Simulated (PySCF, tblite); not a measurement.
# C3H4AlF3N2, a complex of two parts: infrared bands, interaction energy, NMR shifts and electronic excitations, part 2 of 4

tblite 0.8.0 and PySCF 2.14.0. Atoms count from 0, parts from 1. The steps go on from the part before.

### Step 5. Nuclear shieldings: PBE0/pcSseg-1

What the job is given:

```
{"job": {"kind": "nmr", "xc": "PBE0", "basis": "pcSseg-1"}, "charge": 0, "multiplicity": 1, "parts": [{"atoms": "0-3", "charge": 0, "multiplicity": 1}, {"atoms": "4-12", "charge": 0, "multiplicity": 1}]}
F      0.057331    -0.968475     0.059824
Al     0.076672     0.683964    -0.078768
F      0.429707     1.610349     1.231157
F      0.615077     1.139337    -1.580029
C     -3.997534     1.147519    -0.848499
C     -2.931079     1.504411    -0.025743
N     -1.830307     0.904239    -0.446137
N     -2.157734     0.177776    -1.506521
C     -3.456083     0.292492    -1.789362
H     -5.015878     1.465964    -0.769377
H     -2.908958     2.149729     0.829285
H     -1.430708    -0.355204    -1.965308
H     -3.916218    -0.217983    -2.611391
```

Method: GIAO PBE0/pcSseg-1 NMR shielding, non-relativistic, gas phase.

Standard output:

```text
coarse grid: 12744 points
cycle   1  E = -767.4855318572  dE =  1.381e+00  |g| = 1.044e+00  |ddm| = 3.421e+00
cycle   2  E = -767.2624058187  dE =  2.231e-01  |g| = 1.620e+00  |ddm| = 1.584e+00
cycle   3  E = -767.6627768720  dE = -4.004e-01  |g| = 1.105e-01  |ddm| = 9.859e-01
cycle   4  E = -767.6641551430  dE = -1.378e-03  |g| = 7.910e-02  |ddm| = 1.297e-01
cycle   5  E = -767.6655113293  dE = -1.356e-03  |g| = 8.979e-03  |ddm| = 5.327e-02
cycle   6  E = -767.6655261609  dE = -1.483e-05  |g| = 3.804e-03  |ddm| = 9.038e-03
cycle   7  E = -767.6655294750  dE = -3.314e-06  |g| = 1.034e-03  |ddm| = 3.869e-03
final grid: 123800 points
cycle   8  E = -767.7317293053  dE = -5.170e-05  |g| = 6.139e-03  |ddm| = 2.470e-02
cycle   9  E = -767.7317254051  dE =  3.900e-06  |g| = 7.615e-03  |ddm| = 1.009e-02
cycle  10  E = -767.7317376911  dE = -1.229e-05  |g| = 1.464e-03  |ddm| = 5.832e-03
cycle  11  E = -767.7317381656  dE = -4.745e-07  |g| = 3.851e-04  |ddm| = 1.321e-03
cycle  12  E = -767.7317381973  dE = -3.173e-08  |g| = 9.052e-05  |ddm| = 2.978e-04
cycle  13  E = -767.7317381986  dE = -1.261e-09  |g| = 4.843e-05  |ddm| = 9.365e-05
cycle  14  E = -767.7317381991  dE = -4.861e-10  |g| = 1.091e-05  |ddm| = 3.734e-05
converged SCF energy = -767.7317381991

GIAO shielding tensors (ppm)
atom      isotropic    diamagn.    paramagn.     s11        s22        s33       span
  0 F      368.825     473.142    -104.316    330.982    343.510    431.985    101.003
  1 Al     513.213     794.996    -281.783    451.180    528.316    560.144    108.963
  2 F      379.495     471.549     -92.054    339.313    344.927    454.245    114.932
  3 F      369.335     471.616    -102.281    331.194    344.212    432.598    101.403
  4 C       73.545     268.032    -194.488      0.797     57.619    162.218    161.421
  5 C       44.346     247.466    -203.121    -39.793     27.569    145.261    185.054
  6 N        3.437     326.778    -323.341   -122.632    -41.048    173.990    296.622
  7 N       46.720     317.869    -271.149    -56.300     52.978    143.482    199.783
  8 C       51.104     249.020    -197.916    -28.854     34.244    147.922    176.776
  9 H       24.948      29.623      -4.676     22.242     25.564     27.037      4.795
 10 H       23.678      30.902      -7.224     20.084     24.462     26.489      6.405
 11 H       21.331      31.436     -10.105     14.267     23.877     25.850     11.583
 12 H       23.858      27.167      -3.309     20.966     24.690     25.918      4.952

== part 1 alone, relaxed ==
coarse grid: 4888 points
cycle   1  E = -541.5584626014  dE =  1.534e-01  |g| = 9.665e-01  |ddm| = 1.962e+00
cycle   2  E = -541.3784758393  dE =  1.800e-01  |g| = 1.501e+00  |ddm| = 1.220e+00
cycle   3  E = -541.7059328066  dE = -3.275e-01  |g| = 1.390e-02  |ddm| = 7.310e-01
cycle   4  E = -541.7059540540  dE = -2.125e-05  |g| = 5.452e-03  |ddm| = 9.770e-03
cycle   5  E = -541.7059573218  dE = -3.268e-06  |g| = 9.572e-04  |ddm| = 2.154e-03
final grid: 46704 points
cycle   6  E = -541.7482448536  dE = -3.239e-05  |g| = 3.490e-03  |ddm| = 8.798e-03
cycle   7  E = -541.7482433294  dE =  1.524e-06  |g| = 4.935e-03  |ddm| = 3.761e-03
cycle   8  E = -541.7482466479  dE = -3.318e-06  |g| = 1.908e-04  |ddm| = 2.129e-03
cycle   9  E = -541.7482466504  dE = -2.587e-09  |g| = 1.075e-04  |ddm| = 1.110e-04
cycle  10  E = -541.7482466517  dE = -1.228e-09  |g| = 4.697e-05  |ddm| = 5.908e-05
cycle  11  E = -541.7482466520  dE = -3.054e-10  |g| = 3.708e-06  |ddm| = 2.261e-05
converged SCF energy = -541.7482466520

GIAO shielding tensors (ppm)
atom      isotropic    diamagn.    paramagn.     s11        s22        s33       span
  0 F      380.412     467.987     -87.576    331.312    347.664    462.259    130.947
  1 Al     503.843     792.194    -288.351    424.236    543.559    543.734    119.497
  2 F      380.404     467.987     -87.583    331.307    347.671    462.235    130.928
  3 F      380.398     467.987     -87.590    331.301    347.679    462.214    130.913

== part 2 alone, relaxed ==
coarse grid: 7864 points
cycle   1  E = -225.8546995779  dE =  1.039e+00  |g| = 3.645e-01  |ddm| = 2.802e+00
cycle   2  E = -225.8254742298  dE =  2.923e-02  |g| = 5.213e-01  |ddm| = 8.284e-01
cycle   3  E = -225.8885019431  dE = -6.303e-02  |g| = 8.580e-02  |ddm| = 4.586e-01
cycle   4  E = -225.8899617057  dE = -1.460e-03  |g| = 3.137e-02  |ddm| = 8.237e-02
cycle   5  E = -225.8901794425  dE = -2.177e-04  |g| = 6.431e-03  |ddm| = 2.779e-02
cycle   6  E = -225.8901846285  dE = -5.186e-06  |g| = 3.990e-03  |ddm| = 6.477e-03
cycle   7  E = -225.8901879764  dE = -3.348e-06  |g| = 8.052e-04  |ddm| = 3.208e-03
final grid: 77096 points
cycle   8  E = -225.9157757505  dE = -2.261e-05  |g| = 6.042e-03  |ddm| = 2.577e-02
cycle   9  E = -225.9157739828  dE =  1.768e-06  |g| = 6.857e-03  |ddm| = 1.046e-02
cycle  10  E = -225.9157843934  dE = -1.041e-05  |g| = 1.130e-03  |ddm| = 5.365e-03
cycle  11  E = -225.9157846758  dE = -2.824e-07  |g| = 2.664e-04  |ddm| = 1.035e-03
cycle  12  E = -225.9157846910  dE = -1.511e-08  |g| = 5.687e-05  |ddm| = 2.106e-04
cycle  13  E = -225.9157846914  dE = -4.651e-10  |g| = 3.536e-05  |ddm| = 6.803e-05
cycle  14  E = -225.9157846917  dE = -2.731e-10  |g| = 9.103e-06  |ddm| = 3.017e-05
converged SCF energy = -225.9157846917

GIAO shielding tensors (ppm)
atom      isotropic    diamagn.    paramagn.     s11        s22        s33       span
  0 C       76.623     254.963    -178.340     -2.187     67.183    164.873    167.059
  1 C       44.152     249.931    -205.779    -47.572     43.017    137.011    184.582
  2 N      -74.779     321.937    -396.716   -330.576    -84.457    190.697    521.273
  3 N       46.449     324.574    -278.125    -68.181     75.280    132.247    200.428
  4 C       56.656     251.238    -194.581    -22.794     45.680    147.084    169.878
  5 H       25.253      31.121      -5.868     23.262     25.831     26.666      3.405
  6 H       23.991      29.932      -5.940     21.701     24.289     25.984      4.282
  7 H       22.158      31.706      -9.547     16.716     23.442     26.316      9.600
  8 H       24.229      30.566      -6.336     22.139     24.867     25.682      3.543
```

It took 34 s on 1 thread of Arm Neoverse V2, shared host; peak memory 0.82 GiB.

Shifts follow as δ = σ(reference) − σ, with reference shieldings (ppm) from runs at the same level and on the same kind of geometry: 1H TMS 31.72, 13C TMS 186.9, 19F CFCl3 170.9, 15N NH3 267.7, 27Al AlH4- 490.0. The references are single molecules in the gas phase, so shifts against H2O, NH3, PH3, H3PO4 or CFCl3 are not on the usual liquid scales and can be off by tens of ppm. Shifts against hydride references such as AlH4− lie on their own scale. Atoms listed in one row are averaged.

```csv
atoms,environment,σ (ppm),δ (ppm)
C5,"carbon bonded to C, N, H",44.3,142.6
C8,"carbon bonded to C, N, H",51.1,135.8
C4,"carbon bonded to 2 C, H",73.5,113.4
H11,"hydrogen on a nitrogen bonded to C, N",21.33,10.39
H10,"hydrogen on a carbon bonded to C, N",23.68,8.04
H12,"hydrogen on a carbon bonded to C, N",23.86,7.86
H9,hydrogen on a carbon bonded to 2 C,24.95,6.77
"F0, F3",fluorine bonded to Al,369.1,-198.1
F2,fluorine bonded to Al,379.5,-208.5
Al1,"aluminium bonded to 3 F, N",513.2,-23.2
N6,"nitrogen bonded to C, Al, N",3.4,264.3
N7,"nitrogen bonded to C, N, H",46.7,221.0
```

Charges from the same density, by scheme (e):

| atoms | Mulliken | IAO | Hirshfeld | ESP fit |
| --- | --- | --- | --- | --- |
| F0, F3 | -0.55 | -0.60 | -0.33 | -0.54 |
| Al1 | 1.43 | 1.48 | 0.58 | 1.36 |
| F2 | -0.54 | -0.59 | -0.32 | -0.53 |
| C4 | -0.30 | -0.23 | -0.07 | -0.26 |
| C5 | 0.28 | -0.03 | 0.03 | 0.04 |
| N6 | -0.47 | -0.20 | -0.04 | -0.31 |
| N7 | -0.15 | -0.07 | 0.03 | -0.01 |
| C8 | 0.24 | -0.06 | 0.03 | -0.09 |

Mayer bond orders: F0–Al1 0.78, Al1–F2 0.81, Al1–F3 0.77, C4–C5 1.36, C5–N6 1.37, N6–N7 1.16, N7–C8 1.21, C8–C4 1.43, Al1–N6 0.38.

Ring of atoms C4, C5, N6, N7, C8: NICS(0) -14.6, NICS(1) -12.1, NICS(1)zz -32.0 ppm (means of both faces).

What binding changes (parts relaxed alone, same level, their own basis):

```csv
atom,σ alone (ppm),σ in the cluster,shift on binding (ppm)
N6,-74.78,3.44,-78.22
F0,380.41,368.83,+11.59
F3,380.40,369.33,+11.06
Al1,503.84,513.21,-9.37
C8,56.66,51.10,+5.55
H11,22.16,21.33,+0.83
H12,24.23,23.86,+0.37
H10,23.99,23.68,+0.31
H9,25.25,24.95,+0.31
```

### Step 6. TDDFT and polarisability: wB97X-D/def2-SVP

The job, as its differences from that of step 5:

```diff
@@ -1,2 +1,2 @@
-{"job": {"kind": "nmr", "xc": "PBE0", "basis": "pcSseg-1"}, "charge": 0, "multiplicity": 1, "parts": [{"atoms": "0-3", "charge": 0, "multiplicity": 1}, {"atoms": "4-12", "charge": 0, "multiplicity": 1}]}
+{"job": {"kind": "uv", "xc": "wB97X-D", "basis": "def2-SVP", "nstates": 6, "ntriplets": 2, "ip": false}, "charge": 0, "multiplicity": 1, "parts": [{"atoms": "0-3", "charge": 0, "multiplicity": 1}, {"atoms": "4-12", "charge": 0, "multiplicity": 1}]}
 F      0.057331    -0.968475     0.059824
```

Method: TDDFT wB97X-D/def2-SVP, vertical, gas phase, core orbitals frozen in the response.

Standard output:

```text
coarse grid: 12744 points
cycle   1  E = -767.4915203535  dE =  1.500e+00  |g| = 1.055e+00  |ddm| = 3.928e+00
cycle   2  E = -767.4650496765  dE =  2.647e-02  |g| = 1.214e+00  |ddm| = 1.522e+00
cycle   3  E = -767.6952846273  dE = -2.302e-01  |g| = 5.594e-02  |ddm| = 7.680e-01
cycle   4  E = -767.6956778893  dE = -3.933e-04  |g| = 4.921e-02  |ddm| = 1.006e-01
cycle   5  E = -767.6962169936  dE = -5.391e-04  |g| = 6.836e-03  |ddm| = 4.100e-02
cycle   6  E = -767.6962295447  dE = -1.255e-05  |g| = 2.210e-03  |ddm| = 9.174e-03
cycle   7  E = -767.6962310323  dE = -1.488e-06  |g| = 7.038e-04  |ddm| = 2.620e-03
final grid: 123800 points
cycle   8  E = -767.7947917408  dE = -8.451e-05  |g| = 1.153e-02  |ddm| = 3.388e-02
cycle   9  E = -767.7947860909  dE =  5.650e-06  |g| = 1.331e-02  |ddm| = 1.643e-02
cycle  10  E = -767.7948157141  dE = -2.962e-05  |g| = 8.105e-04  |ddm| = 8.389e-03
cycle  11  E = -767.7948158374  dE = -1.233e-07  |g| = 5.490e-04  |ddm| = 1.154e-03
cycle  12  E = -767.7948159099  dE = -7.251e-08  |g| = 8.511e-05  |ddm| = 5.929e-04
cycle  13  E = -767.7948159122  dE = -2.279e-09  |g| = 2.503e-05  |ddm| = 1.477e-04
cycle  14  E = -767.7948159125  dE = -2.422e-10  |g| = 9.701e-06  |ddm| = 4.329e-05
converged SCF energy = -767.7948159125

Static polarisability (au): isotropic 52.120, principal 34.083 58.614 63.663

Singlet excitations
state   eV       nm        f      main configurations
  1   6.8226    181.7   0.10770   H->L 0.88
  2   7.5594    164.0   0.10099   H-1->L 0.80, H->L+1 0.13
  3   8.3528    148.4   0.00453   H-3->L 0.55, H-4->L 0.16, H-10->L 0.14
  4   8.6936    142.6   0.00719   H-2->L 0.95
  5   8.9060    139.2   0.30541   H->L+1 0.53, H-4->L 0.19
  6   8.9959    137.8   0.17151   H-4->L 0.28, H->L+1 0.27, H-1->L+1 0.25

Triplet excitations (Tamm-Dancoff, eV): 4.9760 5.2903

== part 1 alone, relaxed ==
coarse grid: 4888 points
cycle   1  E = -541.5384333517  dE =  5.423e-02  |g| = 9.587e-01  |ddm| = 2.104e+00
cycle   2  E = -541.5103016707  dE =  2.813e-02  |g| = 1.111e+00  |ddm| = 1.277e+00
cycle   3  E = -541.6982947137  dE = -1.880e-01  |g| = 2.644e-02  |ddm| = 6.428e-01
cycle   4  E = -541.6984752056  dE = -1.805e-04  |g| = 4.993e-03  |ddm| = 2.588e-02
cycle   5  E = -541.6984913381  dE = -1.613e-05  |g| = 8.935e-04  |ddm| = 9.509e-03
cycle   6  E = -541.6984919679  dE = -6.297e-07  |g| = 4.302e-04  |ddm| = 2.098e-03
final grid: 46704 points
cycle   7  E = -541.7697033519  dE = -3.312e-05  |g| = 1.077e-02  |ddm| = 1.935e-02
cycle   8  E = -541.7697003679  dE =  2.984e-06  |g| = 1.210e-02  |ddm| = 1.259e-02
cycle   9  E = -541.7697223008  dE = -2.193e-05  |g| = 2.477e-04  |ddm| = 6.470e-03
cycle  10  E = -541.7697223334  dE = -3.260e-08  |g| = 8.128e-05  |ddm| = 4.716e-04
cycle  11  E = -541.7697223361  dE = -2.674e-09  |g| = 1.624e-05  |ddm| = 1.346e-04
cycle  12  E = -541.7697223362  dE = -6.662e-11  |g| = 1.299e-05  |ddm| = 2.224e-05
converged SCF energy = -541.7697223362

Static polarisability (au): isotropic 13.698, principal 11.536 14.773 14.784

Singlet excitations
state   eV       nm        f      main configurations
  1   8.7219    142.2   0.00000   H->L 0.98
  2   9.1745    135.1   0.00000   H-1->L 0.97
  3   9.1752    135.1   0.00000   H-2->L 0.97
  4   9.5461    129.9   0.07935   H-4->L 0.79, H-3->L 0.15
  5   9.5465    129.9   0.07933   H-3->L 0.79, H-4->L 0.15
  6   9.9507    124.6   0.20649   H-5->L 0.97

Triplet excitations (Tamm-Dancoff, eV): 8.4925 8.9453

== part 2 alone, relaxed ==
coarse grid: 7864 points
cycle   1  E = -225.8967619117  dE =  1.170e+00  |g| = 3.422e-01  |ddm| = 3.343e+00
cycle   2  E = -225.9052980158  dE = -8.536e-03  |g| = 3.402e-01  |ddm| = 6.890e-01
cycle   3  E = -225.9295599037  dE = -2.426e-02  |g| = 4.667e-02  |ddm| = 3.187e-01
cycle   4  E = -225.9300754136  dE = -5.155e-04  |g| = 1.552e-02  |ddm| = 6.546e-02
cycle   5  E = -225.9301371146  dE = -6.170e-05  |g| = 4.601e-03  |ddm| = 2.339e-02
cycle   6  E = -225.9301442346  dE = -7.120e-06  |g| = 1.272e-03  |ddm| = 8.334e-03
final grid: 77096 points
cycle   7  E = -225.9581459970  dE = -4.653e-05  |g| = 4.614e-03  |ddm| = 2.223e-02
cycle   8  E = -225.9581456013  dE =  3.957e-07  |g| = 5.230e-03  |ddm| = 7.557e-03
cycle   9  E = -225.9581511361  dE = -5.535e-06  |g| = 3.940e-04  |ddm| = 3.811e-03
cycle  10  E = -225.9581511898  dE = -5.363e-08  |g| = 2.734e-04  |ddm| = 8.531e-04
cycle  11  E = -225.9581512112  dE = -2.141e-08  |g| = 5.398e-05  |ddm| = 3.317e-04
cycle  12  E = -225.9581512126  dE = -1.392e-09  |g| = 2.680e-05  |ddm| = 1.280e-04
cycle  13  E = -225.9581512129  dE = -3.201e-10  |g| = 1.235e-05  |ddm| = 4.795e-05
converged SCF energy = -225.9581512129

Static polarisability (au): isotropic 37.901, principal 21.485 43.528 48.690

Singlet excitations
state   eV       nm        f      main configurations
  1   6.9949    177.2   0.00731   H-2->L 0.95
  2   7.1476    173.5   0.07008   H-1->L 0.46, H->L 0.38, H->L+2 0.12
  3   7.4389    166.7   0.07527   H->L 0.53, H-1->L 0.32, H->L+2 0.10
  4   8.1465    152.2   0.00051   H->L+1 0.97
  5   8.4727    146.3   0.00076   H-1->L+1 0.94
  6   8.6994    142.5   0.00141   H-2->L+2 0.93

Triplet excitations (Tamm-Dancoff, eV): 4.9028 5.6133
```

It took 38 s on 1 thread of Arm Neoverse V2, shared host; peak memory 0.75 GiB.

Frontier orbitals and where they lie:

```csv
orbital,eV,atoms
HOMO−3,-12.29,"F0 67 %, N6 10 %, F3 9 %"
HOMO−2,-11.87,"F0 38 %, F3 37 %, F2 24 %"
HOMO−1,-11.12,"C5 32 %, N7 26 %, N6 20 %"
HOMO,-10.59,"C4 42 %, C8 20 %, N6 17 %"
LUMO,0.68,"C8 27 %, N6 23 %, N7 21 %"
LUMO+1,2.43,"C4 40 %, C5 27 %, C8 19 %"
LUMO+2,2.86,"Al1 35 %, H11 23 %, H12 9 %"
```

With each of the 6 states as a Gaussian band of 0.4 eV half-width at 1/e, the curve within the window shown has maxima at 181 nm (ε 4,500), 164 nm (ε 4,300), 138 nm (ε 19,000) L/(mol cm). Beyond the last state computed it falls off for lack of states. The curve at chosen wavelengths:

```csv
nm,ε (L/mol/cm)
133,8769
136,16649
138,19237
141,16403
143,11794
146,5415
149,2008
151,1180
154,1256
156,1850
159,3066
162,4021
164,4256
167,4055
169,3787
172,3617
175,3891
177,4199
180,4507
182,4454
185,3931
188,3045
190,2396
193,1518
195,1055
198,562
```

Ground-state properties from the same run:

| property | computed |
| --- | --- |
| dipole moment (D) | 7.03 |
| polarisability (Å³) | 7.72 |
| HOMO–LUMO gap (eV) | 11.27 |
| −ε(HOMO) (eV) | 10.59 |

What binding changes (parts relaxed alone, same level, their own basis):

```
part  S1 alone (eV)      f  α alone (Å³)
   1           8.72  0.000          2.03
   2           6.99  0.007          5.62
```

(Part 2 of 4 ends here.)
